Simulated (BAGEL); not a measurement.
# One shape, several levels: CF3 (trifluoromethyl radical)

We compute a comparison of 5 runs (UHF/STO-3G, UHF/3-21G, ROHF/x2c-SVPall, UHF/def2-SVP, UHF/pcseg-1) of CF3 (trifluoromethyl radical). 

The results are computed with BAGEL 1.2.2.

4 further runs of the same task are left out: 2 that didn't finish, 2 set aside as unsound or not needed.

**1. Starting point**

CF3: 4 atoms, total charge 0, spin state doublet. SMILES: `F[C](F)F`. The coordinates come from a PBE0-D4/def2-TZVP relaxation.

Bond lengths: F1–C2 1.313 Å, C2–F3 1.313 Å, C2–F4 1.313 Å. Angles: F1–C2–F3 111.4°, F1–C2–F4 111.4°, F3–C2–F4 111.4°.

**2. A single-point energy at UHF/STO-3G (density fitting with qzvpp-jkfit) (run 1)**

input.json

```json
{ "bagel" : [

{
  "title" : "molecule",
  "basis" : "sto-3g",
  "df_basis" : "qzvpp-jkfit",
  "angstrom" : true,
  "geometry" : [
    { "atom" : "F", "xyz" : [   -1.227500,    0.024900,    0.265400 ] },
    { "atom" : "C", "xyz" : [   -0.039500,   -0.059500,   -0.286700 ] },
    { "atom" : "F", "xyz" : [    0.658900,   -1.044900,    0.227300 ] },
    { "atom" : "F", "xyz" : [    0.608100,    1.079500,   -0.205900 ] }
  ]
},
{
  "title" : "uhf",
  "nopen" : 1
},
{
  "title" : "print",
  "file" : "orbitals.molden",
  "orbitals" : true
}

]}
```

Launch:

```
$ BAGEL_NUM_THREADS=1 BAGEL input.json > input.out
```

The log of the run:

```text
* using 1 threads per process

  ===============================================================
  ===============================================================

  *** Geometry ***

  { "atom" : "F", "xyz" : [     -2.319639,      0.047054,      0.501533 ] },
  { "atom" : "C", "xyz" : [     -0.074644,     -0.112439,     -0.541784 ] },
  { "atom" : "F", "xyz" : [      1.245141,     -1.974575,      0.429535 ] },
  { "atom" : "F", "xyz" : [      1.149142,      2.039959,     -0.389095 ] },

  Number of auxiliary basis functions:      306

  Since a DF basis is specified, we compute 2- and 3-index integrals:
    o Being stored without compression. Storage requirement is 0.001 GB

  Number of basis functions:       20
  Number of electrons      :       33

    * METHOD: MOLECULE                             0.06

  *** Open-shell HF ***

  === Nuclear Repulsion ===
   124.5960265328

      * DIIS with orbital gradients will be used.

  === UHF iteration (sto-3g) ===
      0       -331.35232008          0.06067962           0.01
      1       -331.46493942          0.01447573           0.01
      2       -331.47314334          0.00418405           0.01
      3       -331.47422215          0.00162553           0.01
      4       -331.47469805          0.00028722           0.01
      5       -331.47474313          0.00007286           0.01
      6       -331.47474953          0.00003216           0.01
      7       -331.47475113          0.00000805           0.01
      8       -331.47475120          0.00000132           0.01
      9       -331.47475120          0.00000036           0.01
     10       -331.47475120          0.00000008           0.01
     11       -331.47475120          0.00000002           0.01
     12       -331.47475120          0.00000000           0.01
    * SCF iteration converged.

    * S^2 (UHF) is 0.7544

    * Permanent dipole moment:
           (    0.018102,     0.027456,     0.131417) a.u.

    * METHOD: UHF                                  0.13

    * METHOD: PRINT                                0.00

  ===============================================================
```

Run time: 0.3 s. Hardware: 1 thread of Arm Neoverse V1, shared host.

**3. A single-point energy at UHF/3-21G (density fitting with qzvpp-jkfit) (run 2)**

calc.json

```json
{ "bagel" : [

{
  "title" : "molecule",
  "basis" : "3-21g",
  "df_basis" : "qzvpp-jkfit",
  "angstrom" : true,
  "geometry" : [
    { "atom" : "F", "xyz" : [   -1.227500,    0.024900,    0.265400 ] },
    { "atom" : "C", "xyz" : [   -0.039500,   -0.059500,   -0.286700 ] },
    { "atom" : "F", "xyz" : [    0.658900,   -1.044900,    0.227300 ] },
    { "atom" : "F", "xyz" : [    0.608100,    1.079500,   -0.205900 ] }
  ]
},
{ "title" : "uhf", "nopen" : 1 },
{ "title" : "print", "file" : "orbitals.molden", "orbitals" : true }

]}
```

Launch:

```
$ BAGEL_NUM_THREADS=1 BAGEL calc.json > calc.out
```

The log of the run:

```text
* using 1 threads per process

  ===============================================================
  ===============================================================

  *** Geometry ***

  { "atom" : "F", "xyz" : [     -2.319639,      0.047054,      0.501533 ] },
  { "atom" : "C", "xyz" : [     -0.074644,     -0.112439,     -0.541784 ] },
  { "atom" : "F", "xyz" : [      1.245141,     -1.974575,      0.429535 ] },
  { "atom" : "F", "xyz" : [      1.149142,      2.039959,     -0.389095 ] },

  Number of auxiliary basis functions:      306

  Since a DF basis is specified, we compute 2- and 3-index integrals:
    o Being stored without compression. Storage requirement is 0.003 GB

  Number of basis functions:       36
  Number of electrons      :       33

    * METHOD: MOLECULE                             0.06

  *** Open-shell HF ***

  === Nuclear Repulsion ===
   124.5960265328

      * DIIS with orbital gradients will be used.

  === UHF iteration (3-21g) ===
      0       -334.13845127          0.07923639           0.02
      1       -334.26350749          0.04685346           0.02
      2       -334.29741180          0.02612816           0.02
      3       -334.31145078          0.00160673           0.02
      4       -334.31202503          0.00041633           0.02
      5       -334.31209579          0.00010960           0.02
      6       -334.31211711          0.00003225           0.02
      7       -334.31212008          0.00001815           0.02
      8       -334.31212124          0.00000340           0.02
      9       -334.31212124          0.00000126           0.02
     10       -334.31212125          0.00000031           0.02
     11       -334.31212125          0.00000006           0.02
     12       -334.31212125          0.00000002           0.02
     13       -334.31212125          0.00000001           0.02
    * SCF iteration converged.

    * S^2 (UHF) is 0.7540

    * Permanent dipole moment:
           (    0.040355,     0.061072,     0.293130) a.u.

    * METHOD: UHF                                  0.29

    * METHOD: PRINT                                0.00

  ===============================================================
```

Run time: 0.46 s. Hardware: 1 thread of Arm Neoverse V1, shared host.

Runs 3 to 4 aren't shown in full; the table further down has their settings and results.

**4. A single-point energy at UHF/pcseg-1 (density fitting with qzvpp-jkfit) (run 5)**

calc.json

```json
{ "bagel": [

{
  "title": "molecule",
  "basis": "pcseg-1.json",
  "df_basis": "qzvpp-jkfit",
  "angstrom": true,
  "geometry": [
    { "atom": "F", "xyz": [      -1.227500,       0.024900,       0.265400 ] },
    { "atom": "C", "xyz": [      -0.039500,      -0.059500,      -0.286700 ] },
    { "atom": "F", "xyz": [       0.658900,      -1.044900,       0.227300 ] },
    { "atom": "F", "xyz": [       0.608100,       1.079500,      -0.205900 ] }
  ]
},

{ "title": "uhf", "nopen": 1 },

{ "title": "print", "file": "orbitals.molden", "orbitals": true }

]}
```

The basis set pcseg-1 is read from a file made from the Basis Set Exchange's data (not shown).

Launch:

```
$ BAGEL_NUM_THREADS=1 BAGEL calc.json > calc.out
```

The log of the run:

```text
* using 1 threads per process

  ===============================================================
  ===============================================================

  *** Geometry ***

  { "atom" : "F", "xyz" : [     -2.319639,      0.047054,      0.501533 ] },
  { "atom" : "C", "xyz" : [     -0.074644,     -0.112439,     -0.541784 ] },
  { "atom" : "F", "xyz" : [      1.245141,     -1.974575,      0.429535 ] },
  { "atom" : "F", "xyz" : [      1.149142,      2.039959,     -0.389095 ] },

  Number of auxiliary basis functions:      306

  Since a DF basis is specified, we compute 2- and 3-index integrals:
    o Being stored without compression. Storage requirement is 0.008 GB

  Number of basis functions:       56
  Number of electrons      :       33

    * METHOD: MOLECULE                             0.07

  *** Open-shell HF ***

  === Nuclear Repulsion ===
   124.5960265328

      * DIIS with orbital gradients will be used.

  === UHF iteration (pcseg-1.json) ===
      0       -335.78153018          0.06206963           0.03
      1       -335.93770430          0.04267171           0.03
      2       -335.99621917          0.02576647           0.03
      3       -336.03033682          0.00138722           0.03
      4       -336.03121499          0.00038806           0.03
      5       -336.03130184          0.00014832           0.03
      6       -336.03134012          0.00003673           0.03
      7       -336.03134729          0.00001466           0.03
      8       -336.03134888          0.00000665           0.03
      9       -336.03134916          0.00000190           0.03
     10       -336.03134917          0.00000043           0.03
     11       -336.03134917          0.00000015           0.03
     12       -336.03134917          0.00000006           0.03
     13       -336.03134917          0.00000003           0.03
     14       -336.03134917          0.00000001           0.03
     15       -336.03134917          0.00000001           0.03
    * SCF iteration converged.

    * S^2 (UHF) is 0.7541

    * Permanent dipole moment:
           (    0.037159,     0.056348,     0.270235) a.u.

    * METHOD: UHF                                  0.53

    * METHOD: PRINT                                0.01

  ===============================================================
```

Wall time 0.72 s (1 thread of Arm Neoverse V1, shared host).

**5. The series**

| run | level | integral approximation | energy (Eh) | dipole moment (D) | ⟨S²⟩ | wall time |
| --- | --- | --- | --- | --- | --- | --- |
| 1 | UHF/STO-3G (density fitting with qzvpp-jkfit) | qzvpp-jkfit | -331.474751 | 0.34 | 0.754 | 0.3 s |
| 2 | UHF/3-21G (density fitting with qzvpp-jkfit) | qzvpp-jkfit | -334.312121 | 0.77 | 0.754 | 0.46 s |
| 3 | ROHF/x2c-SVPall (DKH2, density fitting with svp-jkfit) | svp-jkfit | -336.130078 | 0.70 | 0.750 | 0.74 s |
| 4 | UHF/def2-SVP (density fitting with qzvpp-jkfit) | qzvpp-jkfit | -335.861084 | 0.69 | 0.754 | 0.79 s |
| 5 | UHF/pcseg-1 (density fitting with qzvpp-jkfit) | qzvpp-jkfit | -336.031349 | 0.71 | 0.754 | 0.72 s |

**6. Outcome**

| quantity | value |
| --- | --- |
| run 5: total energy | -336.03135 Eh |
| run 5: dipole moment | 0.71 D |
| run 5: ⟨S²⟩ | 0.754 |

**Reading.** The dipole moment (its size) runs from 0.34 D (UHF/STO-3G) to 0.77 D (UHF/3-21G). In run 1 the basis is minimal, so the values are rough. All runs together took 3 s, the longest 0.79 s.
